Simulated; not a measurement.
C₅H₇F (`CC1=C(F)CC1`). Total charge 0; spin multiplicity 1.

| atom | x (Å) | y (Å) | z (Å) |
| --- | --- | --- | --- |
| C1 | -1.8892 | 0.2157 | 0.1824 |
| C2 | -0.4409 | 0.0417 | -0.0483 |
| C3 | 0.3609 | -0.1426 | -1.0933 |
| F4 | 0.1346 | -0.2440 | -2.3990 |
| C5 | 1.6550 | -0.2083 | -0.3612 |
| C6 | 0.7494 | 0.0070 | 0.8920 |
| H7 | -2.2809 | -0.5696 | 0.8367 |
| H8 | -2.4442 | 0.1851 | -0.7565 |
| H9 | -2.0979 | 1.1722 | 0.6720 |
| H10 | 2.3639 | 0.5987 | -0.5616 |
| H11 | 2.1783 | -1.1670 | -0.3923 |
| H12 | 0.7629 | -0.8269 | 1.5992 |
| H13 | 0.9481 | 0.9380 | 1.4298 |

Q: What are the harmonic wavenumbers in cm⁻¹ at PBE0-D4/def2-TZVP (finite differences of forces, unscaled)? (Estimate.)

A: The calculation gave: 148, 211, 234, 285, 437, 544, 670, 730, 836, 930, 936, 1005, 1060, 1116, 1128, 1166, 1188, 1208, 1265, 1353, 1409, 1465, 1470, 1478, 1493, 1816, 3038, 3055, 3068, 3092, 3101, 3118, 3135.

Q: Is this a minimum?

A: Yes, all 33 modes are real.

Q: Give the ideal-gas thermochemistry at 298.15 K and 1 bar (rigid rotor, harmonic oscillator; point group Cs, symmetry number 1).

A: Zero-point energy 282.2 kJ/mol; H(298) − E = 300.6 kJ/mol; entropy 321.7 J/(mol·K), of which translation 164.4, rotation 111.0, vibration 46.3; G(298) − E = 204.7 kJ/mol.

Q: And at 400, 500, 600, 800 and 1000 K?

A: 
| T (K) | H − E (kJ/mol) | S (J/mol/K) | G − E (kJ/mol) |
| --- | --- | --- | --- |
| 400 | 312.0 | 354.5 | 170.3 |
| 500 | 325.9 | 385.4 | 133.2 |
| 600 | 342.1 | 414.8 | 93.2 |
| 800 | 379.9 | 468.9 | 4.7 |
| 1000 | 423.0 | 516.9 | -93.9 |

Wall times of runs on this molecule (13 atoms): PBE0-D4/def2-TZVP relaxation, 76 s; PBE0-D4/def2-TZVP vibrational analysis, 2 min. They ran on 4 threads of Arm Neoverse V1 (where recorded). Some hosts were shared, so the times are rough. The program was a development build.
